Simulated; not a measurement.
# 1,2-elimination from carbon

Start structure (C3H9N, singlet), relaxed at PBE0-D4/def2-TZVP:

```json
{"atom": "N1", "x (Å)": "-0.5269", "y (Å)": "-1.3467", "z (Å)": "0.4014"}
{"atom": "C2", "x (Å)": "-0.3557", "y (Å)": "0.0522", "z (Å)": "0.0262"}
{"atom": "C3", "x (Å)": "0.2600", "y (Å)": "0.1160", "z (Å)": "-1.3591"}
{"atom": "H4", "x (Å)": "-1.3163", "y (Å)": "0.5949", "z (Å)": "-0.0060"}
{"atom": "C5", "x (Å)": "0.5268", "y (Å)": "0.7312", "z (Å)": "1.0568"}
{"atom": "H6", "x (Å)": "0.0777", "y (Å)": "0.6845", "z (Å)": "2.0531"}
{"atom": "H7", "x (Å)": "0.6793", "y (Å)": "1.7841", "z (Å)": "0.8087"}
{"atom": "H8", "x (Å)": "1.5003", "y (Å)": "0.2362", "z (Å)": "1.1017"}
{"atom": "H9", "x (Å)": "-1.1333", "y (Å)": "-1.8202", "z (Å)": "-0.2574"}
{"atom": "H10", "x (Å)": "-0.9638", "y (Å)": "-1.4198", "z (Å)": "1.3123"}
{"atom": "H11", "x (Å)": "0.4034", "y (Å)": "1.1515", "z (Å)": "-1.6761"}
{"atom": "H12", "x (Å)": "1.2289", "y (Å)": "-0.3900", "z (Å)": "-1.3632"}
{"atom": "H13", "x (Å)": "-0.3803", "y (Å)": "-0.3739", "z (Å)": "-2.0983"}
```

The step: C₃H₉N (CC(C)N) → C₃H₆ (C=CC) + NH₃; bonds formed: N1–H8; bonds broken: N1–C2, C5–H8. Basis: def2-TZVPP and def2-QZVPP; cores frozen in the correlated methods. Extrapolation: Hartree–Fock as exp(−7.88 √X), correlation as X^−2.97. Energies below are by CCSD(T) at an estimated basis limit (MP2 extrapolated from triple and quadruple zeta, plus CCSD(T) − MP2 in triple zeta).

Question: What are the electronic barrier and the energy of the step, from the start structure to the end structure? (To be estimated.)

Answer: Computed: Barrier 3.175 eV; step energy 0.656 eV (uphill); reverse barrier, their difference, 2.519 eV. Barrier and step energy count from the start structure, the reverse barrier from the end structure.

The saddle point: One imaginary mode of 864i cm⁻¹.
| pair | start (Å) | saddle (Å) | end (Å) |
| --- | --- | --- | --- |
| N1–H8 | 2.67 | 1.12 | 1.01 |
| N1–C2 | 1.46 | 1.58 | 3.44 |
| C5–H8 | 1.09 | 1.80 | 2.82 |

Zero-point energy (harmonic, PBE0-D4): ZPE is 3.290 eV at the start and 3.118 eV at the saddle, so the barrier goes from 3.175 to 3.002 eV.

First-order rate constant out of the start structure at 498 K by transition-state theory, with harmonic vibrational free energies alone and no tunnelling: ΔA‡ = 2.991 eV, so k = (kB T/h) exp(−ΔA‡/kB T) ≈ 10^-17 s⁻¹ (an order of magnitude at best: rotation, the number of equivalent paths and anharmonicity are left out).

The T1 diagnostic stays at or below 0.013.

For scale, one of the runs: CCSD(T)/def2-TZVPP, 250 basis functions, launched by `dft run in.yaml --threads 4 --pin off --events-out ev --progress --plain --max-ram 9574MiB`. Time: 89 s of wall clock on 4 CPU threads of an Arm Neoverse V2; the host was shared. Peak host memory: 5.6 GiB.
